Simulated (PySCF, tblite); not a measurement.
# CH₆OSi: changes of charge, part 2 of 2

tblite 0.8.0 and PySCF 2.14.0. Atoms count from 0. The steps go on from the part before.

## (13) Single point (CH6OSi+ (doublet), C[O+][SiH3]): wB97X-D3(BJ)/ma-def2-TZVP

Geometry: PBE0-D3(BJ)/def2-SVP.

The job: settings as JSON, then the geometry in Å.

```
{"job": {"kind": "sp", "xc": "wB97X", "basis": "ma-def2-TZVP", "d3": "d3bj", "grid": 2}, "charge": 1, "multiplicity": 2}
C      1.359373    -0.249764     0.200860
O      0.299961     0.325862    -0.420891
Si    -1.454761     0.256725    -0.097282
H      1.947359    -0.797673    -0.581593
H      2.094607     0.565036     0.430820
H      1.115441    -0.872401     1.072803
H     -1.617028    -0.599262     1.098319
H     -1.913013    -0.303704    -1.396809
H     -1.727140     1.709290     0.065378
```

What it wrote:

```text
final grid: 66576 points
cycle   1  E = -406.1231016767  dE = -2.532e-04  |g| = 4.489e-01  |ddm| = 4.319e-01
cycle   2  E = -406.0935466785  dE =  2.955e-02  |g| = 5.336e-01  |ddm| = 3.935e-01
cycle   3  E = -406.1928792404  dE = -9.933e-02  |g| = 2.472e-02  |ddm| = 2.266e-01
cycle   4  E = -406.1934709481  dE = -5.917e-04  |g| = 1.554e-02  |ddm| = 2.366e-02
cycle   5  E = -406.1937411472  dE = -2.702e-04  |g| = 6.373e-03  |ddm| = 1.479e-02
cycle   6  E = -406.1938447570  dE = -1.036e-04  |g| = 2.066e-03  |ddm| = 1.274e-02
cycle   7  E = -406.1938552295  dE = -1.047e-05  |g| = 6.161e-04  |ddm| = 4.262e-03
cycle   8  E = -406.1938561495  dE = -9.200e-07  |g| = 1.993e-04  |ddm| = 1.319e-03
cycle   9  E = -406.1938562432  dE = -9.370e-08  |g| = 6.452e-05  |ddm| = 4.726e-04
cycle  10  E = -406.1938562545  dE = -1.129e-08  |g| = 2.199e-05  |ddm| = 1.822e-04
cycle  11  E = -406.1938562558  dE = -1.290e-09  |g| = 9.327e-06  |ddm| = 5.005e-05
converged SCF energy = -406.1938562558
```

Wall time 8.6 s (1 thread of Arm Neoverse V2, shared host); peak memory 0.59 GiB.

## (14) Single point (CH6OSi): wB97X-D3(BJ)/ma-def2-TZVP in acetonitrile

Geometry: PBE0-D3(BJ)/def2-SVP.

The job: settings as JSON, then the geometry in Å.

```
{"job": {"kind": "sp", "xc": "wB97X", "basis": "ma-def2-TZVP", "d3": "d3bj", "grid": 2, "solvent": "acetonitrile"}, "charge": 0, "multiplicity": 1}
C      1.360214    -0.187044     0.095167
O      0.179989    -0.338790    -0.640419
Si    -1.316644     0.144334    -0.101981
H      2.200985    -0.575042    -0.499792
H      1.572228     0.873060     0.330183
H      1.332022    -0.747854     1.048324
H     -1.687408    -0.568206     1.162452
H     -2.283614    -0.190489    -1.180845
H     -1.337086     1.617071     0.171628
```

What it wrote:

```text
final grid: 66576 points
cycle   1  E = -406.5747737415  dE = -2.906e-04  |g| = 1.138e-02  |ddm| = 6.365e-02
cycle   2  E = -406.5747928689  dE = -1.913e-05  |g| = 1.147e-02  |ddm| = 2.177e-02
cycle   3  E = -406.5748142512  dE = -2.138e-05  |g| = 1.514e-03  |ddm| = 5.728e-03
cycle   4  E = -406.5748157916  dE = -1.540e-06  |g| = 4.353e-04  |ddm| = 5.015e-03
cycle   5  E = -406.5748159057  dE = -1.141e-07  |g| = 1.325e-04  |ddm| = 1.380e-03
cycle   6  E = -406.5748159118  dE = -6.094e-09  |g| = 3.392e-05  |ddm| = 1.877e-04
converged SCF energy = -406.5748159118
```

Run time: 3.6 s. Hardware: 1 thread of Arm Neoverse V2, shared host; peak memory 0.6 GiB.

## (15) Single point (CH₆OSi+ (doublet), C[O+][SiH3]): wB97X-D3(BJ)/ma-def2-TZVP in acetonitrile

Geometry: PBE0-D3(BJ)/def2-SVP.

The job: settings as JSON, then the geometry in Å.

```
{"job": {"kind": "sp", "xc": "wB97X", "basis": "ma-def2-TZVP", "d3": "d3bj", "grid": 2, "solvent": "acetonitrile"}, "charge": 1, "multiplicity": 2}
C      1.359373    -0.249764     0.200860
O      0.299961     0.325862    -0.420891
Si    -1.454761     0.256725    -0.097282
H      1.947359    -0.797673    -0.581593
H      2.094607     0.565036     0.430820
H      1.115441    -0.872401     1.072803
H     -1.617028    -0.599262     1.098319
H     -1.913013    -0.303704    -1.396809
H     -1.727140     1.709290     0.065378
```

What it wrote:

```text
final grid: 66576 points
cycle   1  E = -406.2862442007  dE = -5.508e-04  |g| = 7.429e-03  |ddm| = 5.079e-02
cycle   2  E = -406.2863368359  dE = -9.264e-05  |g| = 3.786e-03  |ddm| = 1.540e-02
cycle   3  E = -406.2863650578  dE = -2.822e-05  |g| = 2.308e-03  |ddm| = 5.474e-03
cycle   4  E = -406.2863849365  dE = -1.988e-05  |g| = 1.001e-03  |ddm| = 5.954e-03
cycle   5  E = -406.2863899755  dE = -5.039e-06  |g| = 4.376e-04  |ddm| = 3.103e-03
cycle   6  E = -406.2863905812  dE = -6.057e-07  |g| = 2.641e-04  |ddm| = 1.191e-03
cycle   7  E = -406.2863906358  dE = -5.458e-08  |g| = 4.954e-05  |ddm| = 3.591e-04
cycle   8  E = -406.2863906412  dE = -5.462e-09  |g| = 2.336e-05  |ddm| = 1.169e-04
converged SCF energy = -406.2863906412
```

Wall time 6.9 s (1 thread of Arm Neoverse V2, shared host); peak memory 0.6 GiB.

## (16) Changes of charge: wB97X-D3(BJ)/ma-def2-TZVP

This step combines the energies above: geometries from PBE0-D3(BJ)/def2-SVP, zero-point and thermal terms from PBE0-D3(BJ)/def2-SVP.

The job: settings as JSON, then the geometry in Å.

```
{"job": {"kind": "rx", "dirs": [1], "geom": {"xc": "PBE0", "basis": "def2-SVP", "d3": "d3bj", "grid": 1}, "hess": 1, "level": {"xc": "wB97X", "basis": "ma-def2-TZVP", "d3": "d3bj", "solvents": ["acetonitrile"]}}, "charge": 0, "multiplicity": 1}
C      1.360214    -0.187044     0.095167
O      0.179989    -0.338790    -0.640419
Si    -1.316644     0.144334    -0.101981
H      2.200985    -0.575042    -0.499792
H      1.572228     0.873060     0.330183
H      1.332022    -0.747854     1.048324
H     -1.687408    -0.568206     1.162452
H     -2.283614    -0.190489    -1.180845
H     -1.337086     1.617071     0.171628
```

Output (the driver's rows laid out field by field):

```text
ionisation and electron attachment, wB97X-D3(BJ)/ma-def2-TZVP // PBE0-D3(BJ)/def2-SVP

row 1
  change                  oxidation
  charge                  1
  multiplicity            2
  vertical_ev             10.7096
  vertical_s2             0.758
  formula                 CH6OSi
  smiles                  C[O+][SiH3]
  kept                    yes
  pieces                  1
  point_group             Cs
  adiabatic_electronic_ev 10.2907
  adiabatic_ev            10.1805
  free_energy_ev          10.1566
  s2                      0.756
  bonds_moved             1 2 1.662 1.786; 0 1 1.399 1.357; 0 3 1.101 1.122; 2 6 1.498 1.479
  spin_on                 1 O 0.721; 3 H 0.094; 4 H 0.092
  charge_moved            1 O 0.436; 4 H 0.136; 8 H 0.117; 3 H 0.109
  vertical_back_ev        9.6376
  relaxation_parent_ev    0.6531
  relaxation_ion_ev       0.4189
  reorganisation_ev       1.072
  solution                solvent acetonitrile, absolute_potential_v 7.7143, solvation_parent_kj -7.31, solvation_ion_kj -242.95
```

Run time: 3.9 min. Hardware: 1 thread of Arm Neoverse V2, shared host; peak memory 0.6 GiB.

Energy taken up on oxidation, or given off on reduction (eV; adiabatic with zero-point energy):

```csv
change,product,vertical,adiabatic,free energy,reorganisation,⟨S²⟩
oxidation (multiplicity 2),C[O+][SiH3],10.71,10.18,10.16,1.07,0.76
```

On oxidation to multiplicity 2 charge changes most on O1 (+0.44 e), H4 (+0.14 e), H8 (+0.12 e); the spin sits on O1 (0.72), H3 (0.09), H4 (0.09); the bond O1–Si2 goes from 1.662 to 1.786 Å; the absolute potential is 7.71 V in acetonitrile.

## (17) Single point (CH6OSi): B3LYP-D3(BJ)/def2-TZVPD

Geometry: PBE0-D3(BJ)/def2-SVP.

The job: settings as JSON, then the geometry in Å.

```
{"job": {"kind": "sp", "xc": "B3LYP", "basis": "def2-TZVPD", "d3": "d3bj", "grid": 2, "scf": {"conv": 1e-06}}, "charge": 0, "multiplicity": 1}
C      1.360214    -0.187044     0.095167
O      0.179989    -0.338790    -0.640419
Si    -1.316644     0.144334    -0.101981
H      2.200985    -0.575042    -0.499792
H      1.572228     0.873060     0.330183
H      1.332022    -0.747854     1.048324
H     -1.687408    -0.568206     1.162452
H     -2.283614    -0.190489    -1.180845
H     -1.337086     1.617071     0.171628
```

What it wrote:

```text
final grid: 66576 points
cycle   1  E = -406.4571442663  dE =  6.018e-02  |g| = 7.127e-01  |ddm| = 2.229e+00
cycle   2  E = -406.1981956690  dE =  2.589e-01  |g| = 1.358e+00  |ddm| = 1.106e+00
cycle   3  E = -406.5445949635  dE = -3.464e-01  |g| = 7.157e-02  |ddm| = 7.417e-01
cycle   4  E = -406.5455792549  dE = -9.843e-04  |g| = 1.767e-02  |ddm| = 6.369e-02
cycle   5  E = -406.5456266235  dE = -4.737e-05  |g| = 6.710e-03  |ddm| = 1.861e-02
cycle   6  E = -406.5456371523  dE = -1.053e-05  |g| = 9.075e-04  |ddm| = 5.068e-03
cycle   7  E = -406.5456373235  dE = -1.712e-07  |g| = 2.273e-04  |ddm| = 9.157e-04
converged SCF energy = -406.5456373235
```

It took 4.4 s on 1 thread of Arm Neoverse V2, shared host; peak memory 0.59 GiB.

## (18) Single point (CH6OSi+ (doublet)): B3LYP-D3(BJ)/def2-TZVPD

Geometry: PBE0-D3(BJ)/def2-SVP, that of another charge or spin state.

The job, as its differences from that of step 17:

```diff
@@ -1,2 +1,2 @@
-{"job": {"kind": "sp", "xc": "B3LYP", "basis": "def2-TZVPD", "d3": "d3bj", "grid": 2, "scf": {"conv": 1e-06}}, "charge": 0, "multiplicity": 1}
+{"job": {"kind": "sp", "xc": "B3LYP", "basis": "def2-TZVPD", "d3": "d3bj", "grid": 2, "scf": {"conv": 1e-06}}, "charge": 1, "multiplicity": 2}
 C      1.360214    -0.187044     0.095167
```

What it wrote:

```text
final grid: 66576 points
cycle   1  E = -406.0771645345  dE =  4.402e-01  |g| = 4.159e-01  |ddm| = 1.582e+00
cycle   2  E = -405.8100594596  dE =  2.671e-01  |g| = 9.117e-01  |ddm| = 8.550e-01
cycle   3  E = -406.1581627082  dE = -3.481e-01  |g| = 7.865e-02  |ddm| = 5.587e-01
cycle   4  E = -406.1612180976  dE = -3.055e-03  |g| = 5.440e-02  |ddm| = 1.313e-01
cycle   5  E = -406.1623416780  dE = -1.124e-03  |g| = 2.811e-02  |ddm| = 4.713e-02
cycle   6  E = -406.1627120790  dE = -3.704e-04  |g| = 1.112e-02  |ddm| = 1.850e-02
cycle   7  E = -406.1627841090  dE = -7.203e-05  |g| = 2.237e-03  |ddm| = 1.364e-02
cycle   8  E = -406.1627874510  dE = -3.342e-06  |g| = 3.249e-04  |ddm| = 2.885e-03
cycle   9  E = -406.1627875896  dE = -1.386e-07  |g| = 2.136e-04  |ddm| = 7.574e-04
converged SCF energy = -406.1627875896
```

It took 10 s on 1 thread of Arm Neoverse V2, shared host; peak memory 0.64 GiB.

## (19) Single point (CH₆OSi): B3LYP-D3(BJ)/def2-TZVPD

Geometry: PBE0-D3(BJ)/def2-SVP, that of another charge or spin state.

The job: settings as JSON, then the geometry in Å.

```
{"job": {"kind": "sp", "xc": "B3LYP", "basis": "def2-TZVPD", "d3": "d3bj", "grid": 2, "scf": {"conv": 1e-06}}, "charge": 0, "multiplicity": 1}
C      1.359373    -0.249764     0.200860
O      0.299961     0.325862    -0.420891
Si    -1.454761     0.256725    -0.097282
H      1.947359    -0.797673    -0.581593
H      2.094607     0.565036     0.430820
H      1.115441    -0.872401     1.072803
H     -1.617028    -0.599262     1.098319
H     -1.913013    -0.303704    -1.396809
H     -1.727140     1.709290     0.065378
```

What it wrote:

```text
final grid: 66576 points
cycle   1  E = -406.4142604351  dE =  4.801e-02  |g| = 7.666e-01  |ddm| = 2.126e+00
cycle   2  E = -405.9882439981  dE =  4.260e-01  |g| = 1.638e+00  |ddm| = 1.243e+00
cycle   3  E = -406.5215674919  dE = -5.333e-01  |g| = 7.206e-02  |ddm| = 9.410e-01
cycle   4  E = -406.5225746209  dE = -1.007e-03  |g| = 2.075e-02  |ddm| = 7.137e-02
cycle   5  E = -406.5226352289  dE = -6.061e-05  |g| = 6.565e-03  |ddm| = 2.405e-02
cycle   6  E = -406.5226452746  dE = -1.005e-05  |g| = 1.518e-03  |ddm| = 5.265e-03
cycle   7  E = -406.5226457517  dE = -4.771e-07  |g| = 2.359e-04  |ddm| = 1.149e-03
converged SCF energy = -406.5226457517
```

It took 4.4 s on 1 thread of Arm Neoverse V2, shared host; peak memory 0.57 GiB.

## (20) Single point (CH6OSi+ (doublet), C[O+][SiH3]): B3LYP-D3(BJ)/def2-TZVPD

Geometry: PBE0-D3(BJ)/def2-SVP.

The job, as its differences from that of step 19:

```diff
@@ -1,2 +1,2 @@
-{"job": {"kind": "sp", "xc": "B3LYP", "basis": "def2-TZVPD", "d3": "d3bj", "grid": 2, "scf": {"conv": 1e-06}}, "charge": 0, "multiplicity": 1}
+{"job": {"kind": "sp", "xc": "B3LYP", "basis": "def2-TZVPD", "d3": "d3bj", "grid": 2, "scf": {"conv": 1e-06}}, "charge": 1, "multiplicity": 2}
 C      1.359373    -0.249764     0.200860
```

What it wrote:

```text
final grid: 66576 points
cycle   1  E = -406.1227101632  dE =  3.396e-01  |g| = 3.449e-01  |ddm| = 1.503e+00
cycle   2  E = -406.0190087261  dE =  1.037e-01  |g| = 6.440e-01  |ddm| = 5.479e-01
cycle   3  E = -406.1733886639  dE = -1.544e-01  |g| = 5.456e-02  |ddm| = 3.306e-01
cycle   4  E = -406.1748541896  dE = -1.466e-03  |g| = 3.384e-02  |ddm| = 8.276e-02
cycle   5  E = -406.1753859412  dE = -5.318e-04  |g| = 9.489e-03  |ddm| = 2.980e-02
cycle   6  E = -406.1754355611  dE = -4.962e-05  |g| = 4.753e-03  |ddm| = 1.065e-02
cycle   7  E = -406.1754479615  dE = -1.240e-05  |g| = 1.405e-03  |ddm| = 4.132e-03
cycle   8  E = -406.1754492621  dE = -1.301e-06  |g| = 2.011e-04  |ddm| = 1.696e-03
cycle   9  E = -406.1754493042  dE = -4.213e-08  |g| = 5.991e-05  |ddm| = 3.859e-04
converged SCF energy = -406.1754493042
```

It took 10 s on 1 thread of Arm Neoverse V2, shared host; peak memory 0.64 GiB.

## (21) Single point (CH6OSi): B3LYP-D3(BJ)/def2-TZVPD in dichloromethane

Geometry: PBE0-D3(BJ)/def2-SVP.

The job: settings as JSON, then the geometry in Å.

```
{"job": {"kind": "sp", "xc": "B3LYP", "basis": "def2-TZVPD", "d3": "d3bj", "grid": 2, "solvent": "dichloromethane", "scf": {"conv": 1e-06}}, "charge": 0, "multiplicity": 1}
C      1.360214    -0.187044     0.095167
O      0.179989    -0.338790    -0.640419
Si    -1.316644     0.144334    -0.101981
H      2.200985    -0.575042    -0.499792
H      1.572228     0.873060     0.330183
H      1.332022    -0.747854     1.048324
H     -1.687408    -0.568206     1.162452
H     -2.283614    -0.190489    -1.180845
H     -1.337086     1.617071     0.171628
```

What it wrote:

```text
final grid: 66576 points
cycle   1  E = -406.4628286812  dE =  5.476e-02  |g| = 7.032e-01  |ddm| = 2.226e+00
cycle   2  E = -406.2391887653  dE =  2.236e-01  |g| = 1.291e+00  |ddm| = 1.102e+00
cycle   3  E = -406.5470156226  dE = -3.078e-01  |g| = 6.863e-02  |ddm| = 7.092e-01
cycle   4  E = -406.5478695241  dE = -8.539e-04  |g| = 1.679e-02  |ddm| = 5.688e-02
cycle   5  E = -406.5479123296  dE = -4.281e-05  |g| = 6.818e-03  |ddm| = 1.746e-02
cycle   6  E = -406.5479230321  dE = -1.070e-05  |g| = 7.556e-04  |ddm| = 4.825e-03
cycle   7  E = -406.5479231529  dE = -1.208e-07  |g| = 1.870e-04  |ddm| = 8.266e-04
converged SCF energy = -406.5479231529
```

Run time: 4.7 s. Hardware: 1 thread of Arm Neoverse V2, shared host; peak memory 0.59 GiB.

## (22) Single point (CH₆OSi+ (doublet), C[O+][SiH3]): B3LYP-D3(BJ)/def2-TZVPD in dichloromethane

Geometry: PBE0-D3(BJ)/def2-SVP.

The job: settings as JSON, then the geometry in Å.

```
{"job": {"kind": "sp", "xc": "B3LYP", "basis": "def2-TZVPD", "d3": "d3bj", "grid": 2, "solvent": "dichloromethane", "scf": {"conv": 1e-06}}, "charge": 1, "multiplicity": 2}
C      1.359373    -0.249764     0.200860
O      0.299961     0.325862    -0.420891
Si    -1.454761     0.256725    -0.097282
H      1.947359    -0.797673    -0.581593
H      2.094607     0.565036     0.430820
H      1.115441    -0.872401     1.072803
H     -1.617028    -0.599262     1.098319
H     -1.913013    -0.303704    -1.396809
H     -1.727140     1.709290     0.065378
```

What it wrote:

```text
final grid: 66576 points
cycle   1  E = -406.2078696783  dE =  2.547e-01  |g| = 3.408e-01  |ddm| = 1.500e+00
cycle   2  E = -406.1122057497  dE =  9.566e-02  |g| = 6.281e-01  |ddm| = 5.474e-01
cycle   3  E = -406.2576491105  dE = -1.454e-01  |g| = 5.036e-02  |ddm| = 3.087e-01
cycle   4  E = -406.2589482198  dE = -1.299e-03  |g| = 3.202e-02  |ddm| = 7.592e-02
cycle   5  E = -406.2594281168  dE = -4.799e-04  |g| = 9.653e-03  |ddm| = 2.817e-02
cycle   6  E = -406.2594796533  dE = -5.154e-05  |g| = 4.756e-03  |ddm| = 9.542e-03
cycle   7  E = -406.2594929328  dE = -1.328e-05  |g| = 1.192e-03  |ddm| = 4.309e-03
cycle   8  E = -406.2594939548  dE = -1.022e-06  |g| = 1.856e-04  |ddm| = 1.564e-03
cycle   9  E = -406.2594939938  dE = -3.904e-08  |g| = 4.043e-05  |ddm| = 4.083e-04
converged SCF energy = -406.2594939938
```

Run time: 11 s. Hardware: 1 thread of Arm Neoverse V2, shared host; peak memory 0.62 GiB.

## (23) Changes of charge: B3LYP-D3(BJ)/def2-TZVPD

This step combines the energies above: geometries from PBE0-D3(BJ)/def2-SVP, zero-point and thermal terms from PBE0-D3(BJ)/def2-SVP.

The job: settings as JSON, then the geometry in Å.

```
{"job": {"kind": "rx", "dirs": [1], "geom": {"xc": "PBE0", "basis": "def2-SVP", "d3": "d3bj", "grid": 1}, "hess": 1, "level": {"xc": "B3LYP", "basis": "def2-TZVPD", "d3": "d3bj", "scf": {"conv": 1e-06}, "solvents": ["dichloromethane"]}}, "charge": 0, "multiplicity": 1}
C      1.360214    -0.187044     0.095167
O      0.179989    -0.338790    -0.640419
Si    -1.316644     0.144334    -0.101981
H      2.200985    -0.575042    -0.499792
H      1.572228     0.873060     0.330183
H      1.332022    -0.747854     1.048324
H     -1.687408    -0.568206     1.162452
H     -2.283614    -0.190489    -1.180845
H     -1.337086     1.617071     0.171628
```

Output (the driver's rows laid out field by field):

```text
ionisation and electron attachment, B3LYP-D3(BJ)/def2-TZVPD // PBE0-D3(BJ)/def2-SVP

row 1
  change                  oxidation
  charge                  1
  multiplicity            2
  vertical_ev             10.4179
  vertical_s2             0.757
  formula                 CH6OSi
  smiles                  C[O+][SiH3]
  kept                    yes
  pieces                  1
  point_group             Cs
  adiabatic_electronic_ev 10.0733
  adiabatic_ev            9.9632
  free_energy_ev          9.9392
  s2                      0.755
  bonds_moved             1 2 1.662 1.786; 0 1 1.399 1.357; 0 3 1.101 1.122; 2 6 1.498 1.479
  spin_on                 1 O 0.667; 3 H 0.093; 4 H 0.092
  charge_moved            1 O 0.398; 4 H 0.132; 8 H 0.126; 3 H 0.104
  vertical_back_ev        9.4477
  relaxation_parent_ev    0.6256
  relaxation_ion_ev       0.3445
  reorganisation_ev       0.9701
  solution                solvent dichloromethane, absolute_potential_v 7.7144, solvation_parent_kj -6.0, solvation_ion_kj -220.66
```

Run time: 45 s. Hardware: 1 thread of Arm Neoverse V2, shared host; peak memory 0.62 GiB.

Energy taken up on oxidation, or given off on reduction (eV; adiabatic with zero-point energy):

```csv
change,product,vertical,adiabatic,free energy,reorganisation,⟨S²⟩
oxidation (multiplicity 2),C[O+][SiH3],10.42,9.96,9.94,0.97,0.76
```

On oxidation to multiplicity 2 charge changes most on O1 (+0.40 e), H4 (+0.13 e), H8 (+0.13 e); the spin sits on O1 (0.67), H3 (0.09), H4 (0.09); the bond O1–Si2 goes from 1.662 to 1.786 Å; the absolute potential is 7.71 V in dichloromethane.

## (24) Outcome

This closing draws on all 2 parts.

| quantity | value |
| --- | --- |
| strongest single infrared mode (GFN2-xTB) | 2207 cm⁻¹, 419 km/mol |
| zero-point energy (GFN2-xTB) | 40.6 kcal/mol |
| point group | Cs |
| rotational constants (main isotopes) | 34.09, 5.52, 5.20 GHz |
| ionisation energy (wB97X-D3(BJ)/ma-def2-TZVP) | vertical 10.71 eV, adiabatic 10.18 eV |
| ionisation energy (B3LYP-D3(BJ)/def2-TZVPD) | vertical 10.42 eV, adiabatic 9.96 eV |

What this shows: No mode is imaginary among the 21: a minimum at this level. The strongest single mode, at 2207 cm⁻¹, moves mainly H8 and H6. Unscaled tight-binding wavenumbers are off by several per cent, some by more. Its intensities can rank the bands wrongly. Over 4 steps the energy fell by 0.129 eV; of the close pairs, O1–Si2 changed most, 1.621 to 1.662 Å (PBE0/def2-SVP). At wB97X-D3(BJ)/ma-def2-TZVP, relaxation with the zero-point term after oxidation moves the energy taken up from 10.71 eV (vertical) to 10.18 eV (adiabatic, with zero-point energy).
